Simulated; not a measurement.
Atom: beryllium atom, Be, charge 0, multiplicity 1.

Wanted: ionisation energy (to the doublet state of charge +1; each state is the SCF solution reached for its spin; for the singlet the Hartree-Fock reference is unstable and T1 is 0.021), in eV. Valence correlation only, unless marked. UHF or UKS for open shells. Spin-orbit coupling is left out. Non-relativistic. Basis-set limits of correlation are two-point, X^-3; Hartree-Fock from the larger set.

| level | program | ionisation energy (eV) |
|---|---|---|
| HF/def2-QZVPPD | unnamed code | 8.04 |
| SVWN5/def2-TZVPD | unnamed code | 9.02 |
| PBE/def2-TZVPD | unnamed code | 9.00 |
| r2SCAN/def2-TZVPD | unnamed code | 8.79 |
| PBE0/def2-TZVPD | unnamed code | 8.97 |
| BHLYP/def2-TZVPD | unnamed code | 8.96 |
| MP2/def2-TZVPPD | unnamed code | 8.76 |

**Question.** Predict the CCSD(T)/CBS(def2-TZVPPD,def2-QZVPPD) result.

**Answer.** 9.29 eV, so MP2/def2-TZVPPD differs from it by -0.53 eV.
